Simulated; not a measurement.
A geometry optimisation was started from the structure below. SH2, start shape: bent 150.

```xyz
3

S      0.0000     0.0000    -0.2354
H      1.3180     0.0000     0.1177
H     -1.3180     0.0000     0.1177
```
Charge 0, spin multiplicity 1.

Calculation: frozen-core CCSD(T)/def2-TZVP, restricted as run.

After 8 energy evaluations the energy has fallen by 45.7 kcal/mol and the intended bonds are there, in a shape that is bent, 93°. The end point (C2v): minimum.

Final geometry:
```xyz
3

S      0.0000     0.0000    -0.6174
H      0.9703     0.0000     0.3087
H     -0.9703     0.0000     0.3087
```

Bonds are judged by distance (1.2 times the sum of covalent radii, 1.32 for bridging hydrogen, 1.5 where pieces are held stiffly; atoms across a flat four-ring of two O, N, S or halogen bridges, and doubly bridged s-block atoms, are not joined).
